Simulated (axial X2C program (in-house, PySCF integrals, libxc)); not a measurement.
# CB: bond curves with and without spin–orbit coupling

What are the state, bond length, wavenumber and bond energy of CB, and what does spin–orbit coupling change?

Method: all-electron X2C, C dyall-v3z, B dyall-v3z; program: an in-house X2C program for linear molecules on PySCF integrals.

All values are calculated.

## 1. The job

The input, task.json:

```json
{"zs": [6, 5], "q": 0, "bas": ["dyall-v3z", "dyall-v3z"], "levels": ["PBE0", "HF", "TPSS"], "cc": true, "r0": 1.45, "thr": -2.0, "nmax": 90, "npts": 10, "nst": 2, "ntry": 6}
```

Keys: zs atomic numbers; q charge; bas basis sets; levels methods (HF also brings MP2); cc coupled cluster on or off; r0 starting distance in Å; thr threshold in hartree for freezing inner shells (an s shell follows its p shell); nmax most natural virtual spinors; npts points asked for on the curve; nst determinants followed; ntry starts of the search.

Run with:

```sh
> python so2c.py task.json out
```

Spin-free means the one-electron spin-free X2C Hamiltonian; two-component (2c) means X2C with spin–orbit coupling and atomic mean-field two-electron Coulomb and Gaunt terms. Basis: C dyall-v3z contracted to [7s6p2d1f], B dyall-v3z contracted to [7s6p2d1f]; Gaussian nuclei, density fitting. Masses: C 12.000 u, B 11.009 u.

Notation: σ, π±, δ± give the projection m of an orbital's angular momentum (0, ±1, ±2), α and β its spin, Λ and M_S the sums; ω is the projection of a spinor's total angular momentum and Ω the sum. Logs are in hartree.

The results follow Hamiltonian by Hamiltonian and level by level.

## 2. Search for the lowest determinant

Determinants are compared with PBE0 at 1.450 Å.

Spin-free determinants:

| ΔE (eV) | state | open shells |
| --- | --- | --- |
| 0.00 | M_S = 3/2, Λ = 0 | beyond closed shells: σα, π+α, π-α |
| 0.37 | M_S = 1/2, Λ = 0 | beyond closed shells: σβ, π+α, π-α |
| 1.17 | M_S = 1/2, Λ = 2 | beyond closed shells: σα, π+α, π+β |
| 1.17 | M_S = 1/2, Λ = 0 | beyond closed shells: σα, π+α, π-β |
| 1.31 | M_S = 3/2, Λ = 1 | beyond closed shells: 2 × σα, π+α, π+β, π-α |
| 1.32 | M_S = 1/2, Λ = 1 | beyond closed shells: π+α, π+β, π-α |
| 2.65 | M_S = 1/2, Λ = 1 | beyond closed shells: π+α |

Two-component determinants:

| ΔE (eV) | state | open shells |
| --- | --- | --- |
| 0.00 | Ω = 3/2 | excess of +ω over −ω: ω = 3/2 |
| 0.37 | Ω = 1/2 | excess of +ω over −ω: 2 × ω = -1/2, ω = 3/2 |
| 1.17 | Ω = 1/2 | excess of +ω over −ω: ω = 1/2 |
| 1.17 | Ω = 5/2 | excess of +ω over −ω: 2 × ω = 1/2, ω = 3/2 |
| 1.18 | Ω = 1/2 | excess of +ω over −ω: ω = 1/2 |
| 3.97 | Ω = 7/2 | excess of +ω over −ω: ω = 1/2, 2 × ω = 3/2 |
| 4.45 | Ω = 5/2 | excess of +ω over −ω: ω = -1/2, 2 × ω = 3/2 |

## 3. PBE0, spin-free

State followed: M_S = 3/2, Λ = 0 (beyond closed shells: σα, π+α, π-α). The scan is laid around 1.481 Å, a first estimate of the minimum, and this SCF restarts from the orbitals of the search.

Output at 1.481 Å:

```text
spin-free X2C-1e  PBE0
basis functions 84  fitting functions 521  grid points 4349
iter        total energy     max residual
   1        -61.106647786     1.83e+00
   2        -62.611089554     3.94e-02
   3        -62.585735877     9.09e-02
   4        -62.621450864     1.26e-02
   5        -62.622322507     1.59e-03
   6        -62.622340736     5.74e-04
   7        -62.622344267     3.08e-04
   8        -62.622346910     1.48e-04
   9        -62.622347758     4.39e-05
  10        -62.622347790     2.32e-06
  11        -62.622347790     3.52e-07
converged
one-electron -104.32702860  Coulomb 40.16209216  exact exchange -2.22574316  xc functional -6.95099050  nuclear repulsion 10.71932230
```

Along the bond, energies from the lowest point:

| R (Å) | E (eV) | μ (D) | HOMO (eV) | LUMO (eV) | iterations |
| --- | --- | --- | --- | --- | --- |
| 1.288 | 0.8196 | 1.98 | -7.67 | -4.49 | 11 |
| 1.348 | 0.3425 | 1.85 | -7.81 | -4.33 | 11 |
| 1.392 | 0.1357 | 1.74 | -7.91 | -4.22 | 12 |
| 1.437 | 0.0286 | 1.64 | -8.01 | -4.11 | 12 |
| 1.481 | 0.0000 | 1.53 | -8.10 | -4.02 | 11 |
| 1.533 | 0.0416 | 1.39 | -8.16 | -3.92 | 11 |
| 1.585 | 0.1423 | 1.27 | -8.15 | -3.82 | 11 |
| 1.651 | 0.3295 | 1.13 | -8.11 | -3.76 | 12 |
| 1.733 | 0.6112 | 1.03 | -8.04 | -3.73 | 12 |
| 1.851 | 1.0651 | 1.06 | -7.75 | -3.64 | 12 |

Dipoles are positive if B is the positive end.

Outer orbitals at the reference distance:

```json
{"symmetry": "σα", "occupied": "yes", "ε (eV)": "-19.78", "atomic character": "47% C s, 24% B s, 16% B p"}
{"symmetry": "σβ", "occupied": "yes", "ε (eV)": "-16.86", "atomic character": "46% C s, 25% B s, 16% B p"}
{"symmetry": "σα", "occupied": "yes", "ε (eV)": "-10.73", "atomic character": "33% C p, 31% B s, 19% B p"}
{"symmetry": "π+α", "occupied": "yes", "ε (eV)": "-8.75", "atomic character": "58% C p, 37% B p, 3% B d"}
{"symmetry": "π-α", "occupied": "yes", "ε (eV)": "-8.75", "atomic character": "58% C p, 37% B p, 3% B d"}
{"symmetry": "σα", "occupied": "yes", "ε (eV)": "-8.17", "atomic character": "38% C p, 36% B p, 16% B s"}
{"symmetry": "σβ", "occupied": "yes", "ε (eV)": "-8.10", "atomic character": "51% C p, 18% C s, 18% B s"}
{"symmetry": "π-β", "occupied": "no", "ε (eV)": "-4.02", "atomic character": "51% C p, 45% B p, 2% B d"}
{"symmetry": "π+β", "occupied": "no", "ε (eV)": "-4.02", "atomic character": "51% C p, 45% B p, 2% B d"}
{"symmetry": "σβ", "occupied": "no", "ε (eV)": "-3.66", "atomic character": "42% B p, 32% B s, 20% C p"}
{"symmetry": "π+α", "occupied": "no", "ε (eV)": "-1.18", "atomic character": "55% B p, 28% C p, 10% B d"}
```

PBE0 fields in the half plane through the axis: z from -2.4 to 3.6 Å across, distance from the axis 0.15 to 2.25 Å upwards; C lies at z = 0 and B at z = 1.481 Å; the ELF is damped to zero where the density is low.

log10 density (e/bohr³). Ten even steps from '0' (-5.01 ) to '9' (0.67 ):
```
001112222222222222110
011222333333333332211
112233444444444433221
122344455555555444322
123445556655555554432
223455666666666655433
234456777777776665443
234556789877897665443
```

ELF. Ten even steps from '0' (0.00 ) to '9' (1.00 ):
```
000000000000000000000
000001111111122221000
000123332222345554200
001356665444567888620
003688886666678999861
015899987777668999984
037999983688204999996
048999919198191999997
```

Re = 1.478 Å, ωe = 1211 cm⁻¹, ωexe = 12.9 cm⁻¹, Be = 1.344 cm⁻¹, De = 4.71 eV, μ = 1.53 D.

## 4. HF, spin-free

The SCF at the reference distance of 1.481 Å:

```text
spin-free X2C-1e  HF
basis functions 84  fitting functions 521  grid points 4349
iter        total energy     max residual
   1        -62.348586765     6.68e-02
   2        -62.357822735     7.70e-03
   3        -62.359076002     5.59e-03
   4        -62.359755964     3.88e-03
   5        -62.360184242     3.57e-03
   6        -62.360741783     2.80e-03
   7        -62.361577729     1.18e-03
   8        -62.361627195     8.77e-04
   9        -62.361648816     4.01e-04
  10        -62.361650185     1.43e-04
  11        -62.361650738     4.38e-05
  12        -62.361650768     9.85e-06
  13        -62.361650770     3.76e-07
  14        -62.361650770     2.46e-07
converged
one-electron -104.23138824  Coulomb 40.09217881  exact exchange -8.94176364  xc functional 0.00000000  nuclear repulsion 10.71932230
```

No constants are quoted: the dipole of the solution doesn't run smoothly along the scan, a sign that its character may change, so the fit is set aside.

## 5. TPSS, spin-free

The SCF at the reference distance of 1.481 Å:

```text
spin-free X2C-1e  TPSS
basis functions 84  fitting functions 521  grid points 4349
iter        total energy     max residual
   1        -62.729557267     2.80e-02
   2        -62.730615996     3.85e-03
   3        -62.729824312     1.43e-02
   4        -62.730709840     2.45e-03
   5        -62.730737628     2.07e-04
   6        -62.730738121     6.39e-05
   7        -62.730738157     2.51e-05
   8        -62.730738161     9.42e-06
   9        -62.730738161     2.03e-06
converged
one-electron -104.37302147  Coulomb 40.22378916  exact exchange 0.00000000  xc functional -9.30082815  nuclear repulsion 10.71932230
```

Re = 1.490 Å, ωe = 1193 cm⁻¹, ωexe = 12.2 cm⁻¹, Be = 1.322 cm⁻¹, De = 4.72 eV, μ = 1.36 D.

## 6. MP2 and beyond, spin-free

Correlated methods: 7 electrons correlated (frozen shells, counted by type: C 1 s; B 1 s), 151 virtual spinors in MP2, 89 natural virtuals in coupled cluster.

Output of the correlated part at 1.481 Å:

```text
correlated 7  virtual 151  natural virtual 89  E(MP2) -0.159799916  MP2 remainder -0.001930859
iter   CCSD correlation   residual
   1     -0.173129230   1.10e-01
   2     -0.180603394   5.79e-02
   3     -0.182925486   3.47e-02
   4     -0.184188737   2.36e-02
   5     -0.185300586   1.22e-02
   6     -0.185391843   4.30e-03
   7     -0.185518795   1.57e-03
   8     -0.185512086   4.55e-04
   9     -0.185515107   1.43e-04
  10     -0.185515804   4.13e-05
  11     -0.185516567   1.51e-05
  12     -0.185516729   4.44e-06
  13     -0.185516760   1.66e-06
  14     -0.185516765   5.59e-07
(T) -0.011157272  T1 0.0829  D1 0.2131  max T2 0.096
```

T1 in the output is the amplitude norm over the root of the electron number; divide by √2 for the Lee–Taylor value.

MP2: No constants are quoted: the dipole of the HF reference doesn't run smoothly along the scan, a sign that its character may change, so the fit is set aside.

CCSD: No constants are quoted: the dipole of the HF reference doesn't run smoothly along the scan, a sign that its character may change, so the fit is set aside.

CCSD(T): No constants are quoted: the dipole of the HF reference doesn't run smoothly along the scan, a sign that its character may change, so the fit is set aside.

## 7. A higher determinant, spin-free

State: M_S = 1/2, Λ = 0 (beyond closed shells: σβ, π+α, π-α).

Output at the reference distance:

```text
spin-free X2C-1e  PBE0
basis functions 84  fitting functions 521  grid points 4349
iter        total energy     max residual
   1        -61.080810749     1.80e+00
   2        -62.599315819     3.44e-02
   3        -62.587189121     6.86e-02
   4        -62.608584615     1.07e-02
   5        -62.609214083     1.43e-03
   6        -62.609226615     4.12e-04
   7        -62.609227939     1.51e-04
   8        -62.609228304     1.73e-05
   9        -62.609228320     4.43e-06
  10        -62.609228320     1.41e-06
converged
one-electron -104.29134935  Coulomb 40.12894449  exact exchange -2.22187116  xc functional -6.94427460  nuclear repulsion 10.71932230
```

```csv
R (Å),E above the lowest PBE0 point (eV)
1.288,1.261
1.348,0.754
1.392,0.527
1.437,0.402
1.481,0.357
1.533,0.384
1.585,0.475
1.651,0.658
1.733,0.946
```

Re = 1.488 Å, ωe = 1206 cm⁻¹, ωexe = 10.3 cm⁻¹, Be = 1.325 cm⁻¹, μ = 1.38 D. ⟨S²⟩ = 1.77 against 0.75 for a pure state, so this determinant mixes spins. Te = 0.36 eV. As a difference of two determinants it need not be a gap between pure terms.

## 8. The spin-free curves together

Energy (eV) of the followed determinant, spin-free, from each level's lowest point:

| R (Å) | PBE0 | HF (dipole not smooth) | MP2 (HF's dipole not smooth) | CCSD (HF's dipole not smooth) | CCSD(T) (HF's dipole not smooth) | TPSS |
| --- | --- | --- | --- | --- | --- | --- |
| 1.288 | 0.820 | 0.569 | 0.824 | n/a | n/a | 0.911 |
| 1.348 | 0.343 | 0.172 | 0.349 | 0.385 | 0.454 | 0.403 |
| 1.392 | 0.136 | 0.033 | 0.144 | 0.163 | 0.211 | 0.174 |
| 1.437 | 0.029 | 0.000 | 0.035 | 0.042 | 0.070 | 0.047 |
| 1.481 | 0.000 | 0.051 | 0.000 | 0.000 | 0.005 | 0.000 |
| 1.533 | 0.042 | 0.187 | 0.021 | 0.020 | 0.000 | 0.024 |
| 1.585 | 0.142 | 0.373 | 0.063 | 0.075 | 0.034 | 0.111 |
| 1.651 | 0.330 | 0.399 | 0.552 | 0.232 | 0.240 | 0.284 |
| 1.733 | 0.611 | 0.608 | 0.760 | n/a | n/a | 0.554 |
| 1.851 | 1.065 | 0.985 | 1.153 | n/a | n/a | 0.990 |

## 9. PBE0, 2c

State followed: Ω = 3/2 (excess of +ω over −ω: ω = 3/2). The scan is laid around 1.481 Å, a first estimate of the minimum, and this SCF restarts from the orbitals of the search.

Output at 1.481 Å:

```text
two-component X2C + atomic mean field  PBE0
basis functions 84  fitting functions 521  grid points 4349
iter        total energy     max residual
   1        -61.088687786     1.85e+00
   2        -62.608775035     3.95e-02
   3        -62.583267080     9.11e-02
   4        -62.619166884     1.26e-02
   5        -62.620039279     1.59e-03
   6        -62.620057475     5.75e-04
   7        -62.620061015     3.08e-04
   8        -62.620063660     1.48e-04
   9        -62.620064510     4.40e-05
  10        -62.620064541     2.30e-06
  11        -62.620064541     3.48e-07
converged
one-electron -104.32127315  Coulomb 40.16040158  exact exchange -2.22563344  xc functional -6.95064476  nuclear repulsion 10.71932230  atomic mean-field constant -0.00223707
```

Along the bond, energies from the lowest point:

```
R (Å)  E (eV)  μ (D)  HOMO (eV)  LUMO (eV)  iterations
1.288  0.8202   1.97      -7.67      -4.50          11
1.348  0.3429   1.85      -7.81      -4.33          11
1.392  0.1359   1.74      -7.91      -4.22          12
1.437  0.0287   1.64      -8.01      -4.11          12
1.481  0.0000   1.53      -8.10      -4.02          11
1.533  0.0415   1.39      -8.16      -3.92          11
1.585  0.1421   1.27      -8.15      -3.82          11
1.651  0.3293   1.13      -8.11      -3.76          12
1.733  0.6109   1.03      -8.04      -3.73          12
1.851  1.0647   1.06      -7.75      -3.64          12
```

Dipoles are positive if B is the positive end.

Outer spinors at the reference distance:

```tsv
ω	occupied	ε (eV)	atomic character	λ mixture
1/2	yes	-19.78	47% C s, 24% B s, 16% B p	100% σ
-1/2	yes	-16.86	46% C s, 25% B s, 16% B p	100% σ
1/2	yes	-10.73	33% C p, 31% B s, 19% B p	100% σ
-1/2	yes	-8.75	58% C p, 37% B p, 3% B d	100% π
3/2	yes	-8.75	58% C p, 37% B p, 3% B d	100% π
1/2	yes	-8.17	38% C p, 36% B p, 16% B s	100% σ
-1/2	yes	-8.10	51% C p, 18% C s, 18% B s	100% σ
1/2	no	-4.02	51% C p, 45% B p, 2% B d	100% π
-3/2	no	-4.02	51% C p, 45% B p, 2% B d	100% π
-1/2	no	-3.66	42% B p, 32% B s, 20% C p	100% σ
-1/2	no	-1.18	55% B p, 28% C p, 10% B d	100% π
```

PBE0 fields in the half plane through the axis: z from -2.4 to 3.6 Å across, distance from the axis 0.15 to 2.25 Å upwards; C lies at z = 0 and B at z = 1.481 Å; the ELF is damped to zero where the density is low.

log10 density (e/bohr³). Ten even steps from '0' (-5.01 ) to '9' (0.67 ):
```
001112222222222222110
011222333333333332211
112233444444444433221
122344455555555444322
123445556655555554432
223455666666666655433
234456777777776665443
234556789877897665443
```

ELF. Ten even steps from ' ' (0.00 ) to '@' (1.00 ):
```
                                          
          ................::::::::..      
      ..::------::::::::--==++++++==::    
    ..--++******++======++**##%%%%%%**::  
    --**%%%%%%%%**********##%%@@@@@@%%**..
  ..++%%@@@@@@%%########****%%@@@@@@@@%%==
  --##@@@@@@@@%%--**%%%%::  ==@@@@@@@@@@**
  ==%%@@@@@@@@..@@..@@%%..@@..@@@@@@@@@@##
```

Re = 1.478 Å, ωe = 1211 cm⁻¹, ωexe = 12.9 cm⁻¹, Be = 1.344 cm⁻¹, De = 4.71 eV, μ = 1.53 D.

## 10. HF, 2c

The SCF at the reference distance of 1.481 Å:

```text
two-component X2C + atomic mean field  HF
basis functions 84  fitting functions 521  grid points 4349
iter        total energy     max residual
   1        -62.346320115     6.68e-02
   2        -62.355554324     7.70e-03
   3        -62.356807610     5.59e-03
   4        -62.357487776     3.88e-03
   5        -62.357916232     3.57e-03
   6        -62.358474114     2.80e-03
   7        -62.359309422     1.18e-03
   8        -62.359358608     8.77e-04
   9        -62.359380194     4.00e-04
  10        -62.359381561     1.42e-04
  11        -62.359382111     4.37e-05
  12        -62.359382141     9.88e-06
  13        -62.359382143     1.09e-06
  14        -62.359382143     1.04e-06
converged
one-electron -104.22565714  Coulomb 40.09051380  exact exchange -8.94132403  xc functional 0.00000000  nuclear repulsion 10.71932230  atomic mean-field constant -0.00223707
```

No constants are quoted: the dipole of the solution doesn't run smoothly along the scan, a sign that its character may change, so the fit is set aside.

## 11. TPSS, 2c

The SCF at the reference distance of 1.481 Å:

```text
two-component X2C + atomic mean field  TPSS
basis functions 84  fitting functions 521  grid points 4349
iter        total energy     max residual
   1        -62.727264282     2.80e-02
   2        -62.728323035     3.85e-03
   3        -62.727532189     1.43e-02
   4        -62.728416813     2.45e-03
   5        -62.728444605     2.07e-04
   6        -62.728445098     6.39e-05
   7        -62.728445134     2.51e-05
   8        -62.728445137     9.40e-06
   9        -62.728445138     2.03e-06
converged
one-electron -104.36725417  Coulomb 40.22208516  exact exchange 0.00000000  xc functional -9.30036136  nuclear repulsion 10.71932230  atomic mean-field constant -0.00223707
```

Re = 1.490 Å, ωe = 1193 cm⁻¹, ωexe = 12.2 cm⁻¹, Be = 1.322 cm⁻¹, De = 4.72 eV, μ = 1.36 D.

## 12. MP2 and beyond, 2c

Correlated methods: 7 electrons correlated (frozen shells, counted by type: C 1 s; B 1 s), 151 virtual spinors in MP2, 89 natural virtuals in coupled cluster.

Output of the correlated part at 1.481 Å:

```text
correlated 7  virtual 151  natural virtual 89  E(MP2) -0.159786332  MP2 remainder -0.001930569
iter   CCSD correlation   residual
   1     -0.173116942   1.10e-01
   2     -0.180590740   5.79e-02
   3     -0.182912292   3.47e-02
   4     -0.184175765   2.36e-02
   5     -0.185287354   1.22e-02
   6     -0.185378529   4.30e-03
   7     -0.185505420   1.57e-03
   8     -0.185498707   4.55e-04
   9     -0.185501728   1.43e-04
  10     -0.185502424   4.14e-05
  11     -0.185503187   1.53e-05
  12     -0.185503350   4.93e-06
  13     -0.185503381   2.42e-06
  14     -0.185503390   1.51e-06
(T) -0.011155373  T1 0.0829  D1 0.2131  max T2 0.096
```

MP2: No constants are quoted: the dipole of the HF reference doesn't run smoothly along the scan, a sign that its character may change, so the fit is set aside.

CCSD: No constants are quoted: the dipole of the HF reference doesn't run smoothly along the scan, a sign that its character may change, so the fit is set aside.

CCSD(T): No constants are quoted: the dipole of the HF reference doesn't run smoothly along the scan, a sign that its character may change, so the fit is set aside.

## 13. A higher determinant, 2c

State: Ω = 1/2 (excess of +ω over −ω: 2 × ω = -1/2, ω = 3/2).

Output at the reference distance:

```text
two-component X2C + atomic mean field  PBE0
basis functions 84  fitting functions 521  grid points 4349
iter        total energy     max residual
   1        -61.062655370     1.82e+00
   2        -62.597012485     3.45e-02
   3        -62.584813960     6.87e-02
   4        -62.606301210     1.07e-02
   5        -62.606931243     1.43e-03
   6        -62.606943730     4.13e-04
   7        -62.606945056     1.51e-04
   8        -62.606945420     1.74e-05
   9        -62.606945436     4.47e-06
  10        -62.606945436     1.42e-06
converged
one-electron -104.28559709  Coulomb 40.12725648  exact exchange -2.22176101  xc functional -6.94392904  nuclear repulsion 10.71932230  atomic mean-field constant -0.00223707
```

```csv
R (Å),E above the lowest PBE0 point (eV)
1.288,1.262
1.348,0.755
1.392,0.527
1.437,0.402
1.481,0.357
1.533,0.384
1.585,0.475
1.651,0.658
1.733,0.946
```

Re = 1.488 Å, ωe = 1206 cm⁻¹, ωexe = 10.3 cm⁻¹, Be = 1.325 cm⁻¹, μ = 1.38 D. Te = 0.36 eV. As a difference of two determinants it need not be a gap between pure terms.

## 14. The 2c curves together

Energy (eV) of the followed determinant, 2c, from each level's lowest point:

```csv
R (Å),PBE0,HF (dipole not smooth),MP2 (HF's dipole not smooth),CCSD (HF's dipole not smooth),CCSD(T) (HF's dipole not smooth),TPSS
1.288,0.820,0.570,0.825,n/a,n/a,0.911
1.348,0.343,0.172,0.350,0.386,0.455,0.403
1.392,0.136,0.033,0.144,0.163,0.211,0.174
1.437,0.029,0.000,0.035,0.042,0.070,0.047
1.481,0.000,0.051,0.000,0.000,0.005,0.000
1.533,0.041,0.187,0.021,0.020,0.000,0.024
1.585,0.142,0.373,0.063,0.075,0.034,0.110
1.651,0.329,0.289,0.817,0.355,0.365,0.284
1.733,0.611,0.512,1.036,n/a,n/a,0.553
1.851,1.065,0.917,1.415,n/a,n/a,0.990
```


## 15. What came out

Lowest determinant that the search found at its distance, spin-free: M_S = 3/2, Λ = 0 (beyond closed shells: σα, π+α, π-α).

Lowest determinant that the search found at its distance, 2c: Ω = 3/2 (excess of +ω over −ω: ω = 3/2).

```csv
Hamiltonian,level,Re (Å),ωe (cm⁻¹),De (eV),μ (D)
spin-free,PBE0,1.478,1211,4.71,1.53
spin-free,TPSS,1.490,1193,4.72,1.36
2c,PBE0,1.478,1211,4.71,1.53
2c,TPSS,1.490,1193,4.72,1.36
```

Dipoles are positive if B is the positive end. No constants: spin-free HF (the dipole of the solution doesn't run smoothly along the scan, a sign that its character may change, so the fit is set aside); spin-free MP2 (the dipole of the HF reference doesn't run smoothly along the scan, a sign that its character may change, so the fit is set aside); spin-free CCSD (the dipole of the HF reference doesn't run smoothly along the scan, a sign that its character may change, so the fit is set aside); spin-free CCSD(T) (the dipole of the HF reference doesn't run smoothly along the scan, a sign that its character may change, so the fit is set aside); 2c HF (the dipole of the solution doesn't run smoothly along the scan, a sign that its character may change, so the fit is set aside); 2c MP2 (the dipole of the HF reference doesn't run smoothly along the scan, a sign that its character may change, so the fit is set aside); 2c CCSD (the dipole of the HF reference doesn't run smoothly along the scan, a sign that its character may change, so the fit is set aside); 2c CCSD(T) (the dipole of the HF reference doesn't run smoothly along the scan, a sign that its character may change, so the fit is set aside).


At PBE0, going from spin-free to two-component changes Re by 0 mÅ, ωe by 0.0 %; the spin-free picture holds up (part of it comes from the scalar share of the two-electron terms). De moves by 0.00 eV; both De rest on single-determinant atoms, which can miss part of an open shell's spin–orbit lowering.

De refers to C + B, each in the lowest determinant found, which need not be this curve's own limit. The state is a single determinant with fixed occupations, the lowest that a limited PBE0 search found. De is counted from the lowest determinant-based energies of the atoms at the same level, without counterpoise correction. Density functionals use the spin component along the axis (collinear). The meta-GGAs lack a current-density term, which matters for open shells with orbital currents, atoms included. With several unpaired electrons one determinant need not be a pure state.

Cost: 13 timed runs behind this (inputs of 2 atoms) took 0.52 to 18 s of wall time each (median 1.4 s), on one thread of Intel Xeon at 2.3 GHz. The hosts were shared with other jobs.
